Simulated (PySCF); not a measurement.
A run for PySCF: R-MP2/6-31G* on Si2H6 (SMILES [SiH3][SiH3]), a point of a bond scan (R = 2.813 Å).

```python
from pyscf import gto, scf, dft, mp
from pyscf.data.elements import chemcore

mol = gto.M(
    atom='''
    Si   -1.16818991    0.09529470   -0.01499423
    Si    1.63546587   -0.13341258    0.02099192
    H    -1.74824247   -0.84295055   -1.00657633
    H    -1.56707583    1.47655437   -0.37970226
    H    -1.72749062   -0.22223836    1.32155194
    H     2.03435179   -1.51467225    0.38569995
    H     2.21551843    0.80483267    1.01257402
    H     2.19476658    0.18412048   -1.31555425
    ''',
    basis='6-31g*',
    cart=True,
    charge=0, spin=0, verbose=3, max_memory=1800)
mf = scf.RHF(mol)
mf.conv_tol = 1e-8
mf.max_cycle = 100
mf.kernel()
if not mf.converged:
    mf = mf.newton().run(mf.mo_coeff, mf.mo_occ)
pt = mp.MP2(mf, frozen=chemcore(mol)).run()
```

### Question
Predict the final total energy.

### Answer
-581.4357 hartree.
